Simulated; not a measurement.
Species: molecular nitrogen, N₂ (charge 0, singlet). SMILES: N#N
Geometry from a B3LYP-D3(BJ)/def2-TZVP optimisation:
```
N
N 1 1.0909
```

Property: vertical ionisation energy (to the doublet state of charge +1; each state is the SCF solution reached for its spin; for the doublet the Hartree-Fock reference is unstable and T1 is 0.021), in eV. Correlated levels leave the core frozen; radicals and triplets are spin-unrestricted; no spin-orbit term is included. Non-relativistic. 

```csv
level,program,vertical ionisation energy (eV)
SVWN5/def2-TZVPD,unnamed code,15.63
CAM-B3LYP/def2-TZVPD,unnamed code,…
wB97X-V/def2-TZVPD,unnamed code,15.93
B2PLYP/def2-TZVPD,unnamed code,…
CCSD/def2-TZVPPD,unnamed code,15.63
CCSD(T)/def2-TZVPPD,unnamed code,15.51
```

Task: Fill in the missing entries.

Result: 
- CAM-B3LYP/def2-TZVPD, vertical ionisation energy (eV): 16.02
- B2PLYP/def2-TZVPD, vertical ionisation energy (eV): 15.65
